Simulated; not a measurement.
# Nudged elastic band run: CH₆AlN

The input (input.yaml):

```yaml
crystal:
  periodic: [false, false, false]
  atoms:
    - { symbol: Al, position_ang: [0.494526, 0.192625, -0.115892] }
    - { symbol: C, position_ang: [0.951852, -0.111894, 1.780361] }
    - { symbol: H, position_ang: [0.079703, -0.420759, 2.392029] }
    - { symbol: H, position_ang: [1.730726, -0.898764, 1.878671] }
    - { symbol: H, position_ang: [1.376797, 0.808052, 2.237292] }
    - { symbol: H, position_ang: [1.546913, 0.635314, -1.24635] }
    - { symbol: "N", position_ang: [-1.202721, -0.023333, -0.683349] }
    - { symbol: H, position_ang: [-2.002493, -0.299905, -0.107022] }
    - { symbol: H, position_ang: [-1.510605, 0.118663, -1.64974] }
basis:
  gaussian: { orbitals: cc-pVDZ }
hamiltonian:
  xc: pbe
neb:
  order_check: false
  images: 5
  f_tol: 0.05
  max_iterations: 60
  final_atoms:
    - { symbol: Al, position_ang: [-1.26451459, 0.76795711, -2.43322388] }
    - { symbol: C, position_ang: [1.48106322, -0.03435312, 1.63947594] }
    - { symbol: H, position_ang: [0.6727581, -0.04085322, 0.88263465] }
    - { symbol: H, position_ang: [1.73647038, -1.07229078, 1.92581885] }
    - { symbol: H, position_ang: [1.14990654, 0.52152409, 2.53725548] }
    - { symbol: H, position_ang: [2.37638868, 0.45821332, 1.2149882] }
    - { symbol: "N", position_ang: [-1.48772561, -0.02334274, -0.78472654] }
    - { symbol: H, position_ang: [-1.79643756, 0.45019675, 0.07572779] }
    - { symbol: H, position_ang: [-1.40321115, -1.02705241, -0.57195049] }
  initial_path:
    images:
      - { positions_ang: [[0.494526, 0.192625, -0.115892], [0.951852, -0.111894, 1.780361], [0.079703, -0.420759, 2.392029], [1.730726, -0.898764, 1.878671], [1.376797, 0.808052, 2.237292], [1.546913, 0.635314, -1.24635], [-1.202721, -0.023333, -0.683349], [-2.002493, -0.299905, -0.107022], [-1.510605, 0.118663, -1.64974]] }
      - { positions_ang: [[0.32971965, 0.12858004, -0.07727291], [1.10271032, -0.07281289, 1.73833426], [0.18883481, -0.38470937, 2.26918141], [1.87957189, -0.8329228, 1.92661951], [1.46079466, 0.88072927, 2.16763901], [1.61524965, 0.42789365, -0.77461001], [-1.35593021, -0.01845089, -0.77570404], [-2.11003718, -0.47674162, -0.3596049], [-1.64621559, 0.3484336, -1.62858233]] }
      - { positions_ang: [[0.16491331, 0.06453508, -0.03865383], [1.25356863, -0.03373178, 1.69630752], [0.29796661, -0.34865974, 2.14633382], [2.02841778, -0.76708161, 1.97456803], [1.54479231, 0.95340654, 2.09798602], [1.68358629, 0.22047331, -0.30287002], [-1.50913941, -0.01356877, -0.86805908], [-2.21758135, -0.65357824, -0.6121878], [-1.78182617, 0.57820421, -1.60742466]] }
      - { positions_ang: [[0.00010696, 0.00049012, -3.474e-05], [1.40442695, 0.00534932, 1.65428078], [0.40709842, -0.3126101, 2.02348622], [2.17726367, -0.70124041, 2.02251654], [1.62878997, 1.02608381, 2.02833303], [1.75192294, 0.01305296, 0.16886997], [-1.66234862, -0.00868666, -0.96041411], [-2.32512553, -0.83041485, -0.8647707], [-1.91743676, 0.80797481, -1.58626699]] }
      - { positions_ang: [[-0.42143356, 0.25631245, -0.81109779], [1.42997237, -0.00788482, 1.64934583], [0.49565165, -0.22202448, 1.64320237], [2.03033257, -0.82492387, 1.99028398], [1.46916216, 0.85789724, 2.19797385], [1.96007819, 0.16143975, 0.51757605], [-1.60414095, -0.01357202, -0.90185159], [-2.14889621, -0.40354432, -0.5512712], [-1.74602822, 0.19629907, -1.24816149]] }
      - { positions_ang: [[-0.84297408, 0.51213478, -1.62216084], [1.4555178, -0.02111897, 1.64441088], [0.58420487, -0.13143885, 1.26291851], [1.88340147, -0.94860732, 1.95805141], [1.30953435, 0.68971067, 2.36761466], [2.16823343, 0.30982654, 0.86628213], [-1.54593328, -0.01845738, -0.84328906], [-1.97266688, 0.02332621, -0.23777171], [-1.57461969, -0.41537667, -0.91005599]] }
      - { positions_ang: [[-1.26451459, 0.76795711, -2.43322388], [1.48106322, -0.03435312, 1.63947594], [0.6727581, -0.04085322, 0.88263465], [1.73647038, -1.07229078, 1.92581885], [1.14990654, 0.52152409, 2.53725548], [2.37638868, 0.45821332, 1.2149882], [-1.48772561, -0.02334274, -0.78472654], [-1.79643756, 0.45019675, 0.07572779], [-1.40321115, -1.02705241, -0.57195049]] }
```

Run as:

```bash
$ dft run input.yaml --threads 1 --pin off --max-ram 2048MiB --backend cpu --events-out ev --progress --plain --runs-dir out
```

Output, in part (warnings, iteration lines, the closing report on the highest movable image, with atoms numbered from 0):

```
NEB end point (image 0): max|allowed force component| = 1.676e-2 eV/Å (the criterion of neb.relax_end_points is 1.000e-2)
NEB end point (image 6): max|allowed force component| = 4.761e-3 eV/Å (the criterion of neb.relax_end_points is 1.000e-2)
NEB iter   1: max|band force component| = 2.949e2 eV/Å  barrier→ = 65.8440 eV  barrier← = 65.2218 eV  Δτ_max = 0.2000 Å  (197 SCF iters)
NEB iter   2: max|band force component| = 7.345e1 eV/Å  barrier→ = 33.1909 eV  barrier← = 32.5688 eV  Δτ_max = 0.2000 Å  (157 SCF iters)
NEB iter   3: max|band force component| = 5.059e1 eV/Å  barrier→ = 16.7163 eV  barrier← = 16.0942 eV  Δτ_max = 0.2000 Å  (154 SCF iters)
NEB iter   4: max|band force component| = 2.159e1 eV/Å  barrier→ = 7.2792 eV  barrier← = 6.6571 eV  Δτ_max = 0.2000 Å  (155 SCF iters)
NEB iter   5: max|band force component| = 1.007e1 eV/Å  barrier→ = 4.3641 eV  barrier← = 3.7420 eV  Δτ_max = 0.1959 Å  (161 SCF iters)
NEB iter   6: max|band force component| = 6.701e0 eV/Å  barrier→ = 3.8002 eV  barrier← = 3.1780 eV  Δτ_max = 0.2000 Å  (153 SCF iters)
NEB iter   7: max|band force component| = 5.316e0 eV/Å  barrier→ = 2.9098 eV  barrier← = 2.2876 eV  Δτ_max = 0.2000 Å  (146 SCF iters)
NEB iter   8: max|band force component| = 3.216e0 eV/Å  barrier→ = 2.2733 eV  barrier← = 1.6511 eV  Δτ_max = 0.2000 Å  (144 SCF iters)
NEB iter   9: max|band force component| = 1.892e0 eV/Å  barrier→ = 1.6515 eV  barrier← = 1.0293 eV  Δτ_max = 0.1942 Å  (146 SCF iters)
NEB iter  10: max|band force component| = 1.082e0 eV/Å  barrier→ = 1.6803 eV  barrier← = 1.0581 eV  Δτ_max = 0.2000 Å  (137 SCF iters)
NEB iter  11: max|band force component| = 1.457e0 eV/Å  barrier→ = 1.4635 eV  barrier← = 0.8413 eV  Δτ_max = 0.1034 Å  (142 SCF iters)
NEB iter  12: max|band force component| = 2.070e0 eV/Å  barrier→ = 1.3592 eV  barrier← = 0.7370 eV  CI = image 1  Δτ_max = 0.1984 Å  (140 SCF iters)
NEB iter  13: max|band force component| = 2.500e0 eV/Å  barrier→ = 1.8788 eV  barrier← = 1.2567 eV  CI = image 1  Δτ_max = 0.2000 Å  (148 SCF iters)
NEB iter  14: max|band force component| = 2.529e0 eV/Å  barrier→ = 2.4497 eV  barrier← = 1.8275 eV  CI = image 1  Δτ_max = 0.1974 Å  (137 SCF iters)
NEB iter  15: max|band force component| = 1.691e0 eV/Å  barrier→ = 3.1762 eV  barrier← = 2.5540 eV  CI = image 1  Δτ_max = 0.1901 Å  (148 SCF iters)
NEB iter  16: max|band force component| = 1.460e0 eV/Å  barrier→ = 3.3288 eV  barrier← = 2.7066 eV  CI = image 1  Δτ_max = 0.2000 Å  (142 SCF iters)
NEB iter  17: max|band force component| = 1.198e0 eV/Å  barrier→ = 3.1637 eV  barrier← = 2.5415 eV  CI = image 1  Δτ_max = 0.0999 Å  (142 SCF iters)
NEB iter  18: max|band force component| = 8.126e-1 eV/Å  barrier→ = 3.0852 eV  barrier← = 2.4630 eV  CI = image 1  Δτ_max = 0.2000 Å  (141 SCF iters)
NEB iter  19: max|band force component| = 3.392e-1 eV/Å  barrier→ = 3.0089 eV  barrier← = 2.3867 eV  CI = image 1  Δτ_max = 0.2000 Å  (135 SCF iters)
NEB iter  20: max|band force component| = 5.097e-1 eV/Å  barrier→ = 3.0022 eV  barrier← = 2.3800 eV  CI = image 1  Δτ_max = 0.1001 Å  (145 SCF iters)
NEB iter  21: max|band force component| = 2.572e-1 eV/Å  barrier→ = 2.9956 eV  barrier← = 2.3734 eV  CI = image 1  Δτ_max = 0.1001 Å  (137 SCF iters)
NEB iter  22: max|band force component| = 1.293e-1 eV/Å  barrier→ = 2.9923 eV  barrier← = 2.3701 eV  CI = image 1  Δτ_max = 0.0662 Å  (137 SCF iters)
NEB iter  23: max|band force component| = 1.106e-1 eV/Å  barrier→ = 2.9913 eV  barrier← = 2.3692 eV  CI = image 1  Δτ_max = 0.0597 Å  (139 SCF iters)
NEB iter  24: max|band force component| = 8.017e-2 eV/Å  barrier→ = 2.9907 eV  barrier← = 2.3685 eV  CI = image 1  Δτ_max = 0.0656 Å  (136 SCF iters)
NEB iter  25: max|band force component| = 6.428e-2 eV/Å  barrier→ = 2.9903 eV  barrier← = 2.3682 eV  CI = image 1  Δτ_max = 0.0734 Å  (139 SCF iters)
NEB iter  26: max|band force component| = 1.154e-1 eV/Å  barrier→ = 2.9901 eV  barrier← = 2.3679 eV  CI = image 1  Δτ_max = 0.0376 Å  (138 SCF iters)
NEB iter  27: max|band force component| = 4.459e-2 eV/Å  barrier→ = 2.9900 eV  barrier← = 2.3678 eV  CI = image 1  Δτ_max = 0.0000 Å  (271 SCF iters)
Total energy: -9212.24184235 eV, -338.5436434246 hartree
Atom 0 at     0.561129     0.086534    -0.763263 Å, force     0.010638    -0.010163    -0.001591 eV/Å
Atom 1 at     0.972095    -0.114801     1.463153 Å, force    -0.006585     0.006056     0.011445 eV/Å
Atom 2 at     0.365736    -1.019616     1.691780 Å, force     0.005586     0.001228    -0.004246 eV/Å
Atom 3 at     1.957824    -0.205545     1.959529 Å, force    -0.002118    -0.002919     0.000230 eV/Å
Atom 4 at     0.474341     0.815319     1.819691 Å, force     0.006648    -0.005933    -0.006219 eV/Å
Atom 5 at     1.970680    -0.060692    -0.043970 Å, force    -0.008376     0.007492     0.001250 eV/Å
Atom 6 at    -1.228059     0.142671    -0.583388 Å, force     0.005042     0.003209    -0.008749 eV/Å
Atom 7 at    -1.732149     0.106581     0.308107 Å, force    -0.003744    -0.000693     0.006911 eV/Å
Atom 8 at    -1.876899     0.249548    -1.365639 Å, force    -0.007091     0.001721     0.000968 eV/Å
Dipole moment:    -0.331767     0.017013     0.107332 e Å
```

The run converged. Neighbouring images differ by up to 3.0 eV, so the band resolves the path poorly. A vibrational analysis at the climbing image gives one clearly imaginary mode, 1159i cm⁻¹: a first-order saddle point. The orbitals stay closed-shell, which can raise the energy where a bond breaks towards radicals; this wasn't checked here.

Final band (atoms are numbered from 1 in the order of the input):

```tsv
image	path coordinate (Å)	energy (kcal/mol)	Al1–C2 (Å)	Al1–H6 (Å)	C2–H6 (Å)
0	0.00	0.0	1.97	1.61	3.17
1	2.40	69.0	2.27	1.59	1.81
2	3.45	17.5	3.05	2.29	1.12
3	4.50	15.4	3.87	3.14	1.11
4	5.55	15.3	4.08	3.53	1.11
5	6.60	14.8	4.53	4.34	1.11
6	7.66	14.3	4.98	5.16	1.11
```

Run time: 4.7 min on 1 thread of Arm Neoverse V1 (shared host), peak memory 0.12 GiB.
